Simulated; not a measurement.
A nudged elastic band was laid between two geometries of AlFH3P (6 atoms, charge 0, multiplicity 1).

All numbers below come from RKS PBE/STO-3G.

| Property | Result |
| --- | --- |
| movable images | 9 |
| climbing image | yes |
| spring | 5.0 eV/Å² |
| optimiser | quadratic models (default) |
| start path | straight line typed, but the program laid an IDPP band, as it does where atoms would collide |
| force threshold | 0.05 eV/Å |
| iteration limit | 60 |
| end points | relaxed |

First end point:

```xyz
6
Properties=species:S:1:pos:R:3
F -1.548 -1.270 0.911
Al -0.468 -0.769 -0.224
P 1.228 0.547 0.407
H -0.626 -1.344 -1.616
H 1.066 1.393 -0.723
H 0.390 1.379 1.197
```

Last end point:

```xyz
6
Properties=species:S:1:pos:R:3
F -1.416 -1.362 0.990
Al -0.391 -0.822 -0.178
P 0.064 1.366 -0.287
H 0.081 -1.841 -1.194
H 0.255 1.473 1.117
H 1.449 1.123 -0.495
```

**Question.** Which bonds break or form, and what moves?

**Answer.** No bond is made or broken. The dihedral F1–Al2–P3–H5 goes from -137 to 45°. The two ends are copies of one structure, up to a mirror image or an exchange of like atoms.

**Question.** What energy profile does the band end with?

**Answer.** It converged. The highest image is number 5 of 0 to 10, 0.091 eV above the ends, which have the same energy within 2 meV. Another band between the same ends (9 images) ends at a top of the same energy, where a vibrational analysis finds 1 clearly imaginary mode. Limits of this set-up: minimal basis.

| image | path coordinate (Å) | energy (eV) | dihedral F1–Al2–P3–H5 (°) |
| --- | --- | --- | --- |
| 0 | 0.00 | 0.000 | -137 |
| 1 | 0.39 | 0.009 | -119 |
| 2 | 0.78 | 0.031 | -100 |
| 3 | 1.17 | 0.059 | -82 |
| 4 | 1.55 | 0.082 | -64 |
| 5 | 1.94 | 0.091 | -46 |
| 6 | 2.33 | 0.082 | -27 |
| 7 | 2.72 | 0.060 | -9 |
| 8 | 3.11 | 0.032 | 9 |
| 9 | 3.50 | 0.009 | 27 |
| 10 | 3.88 | 0.000 | 45 |

**Question.** What is the geometry of the highest image?

**Answer.** 
```xyz
6
Properties=species:S:1:pos:R:3:forces:R:3
F -1.913 -0.446 0.212 0.01 -0.01 -0.02
Al -0.392 -0.803 -0.304 0.00 0.01 0.02
P 1.269 0.679 0.041 0.03 0.00 0.01
H -0.213 -2.147 -0.975 -0.02 -0.02 -0.01
H 0.454 1.759 -0.403 -0.02 0.00 0.00
H 0.838 0.894 1.382 0.00 0.01 -0.01
```

The band took 4 iterations and roughly 30 core-seconds.

Run time: 31 s on 1 thread of Arm Neoverse V2, on a shared host, peak memory 0.081 GiB.
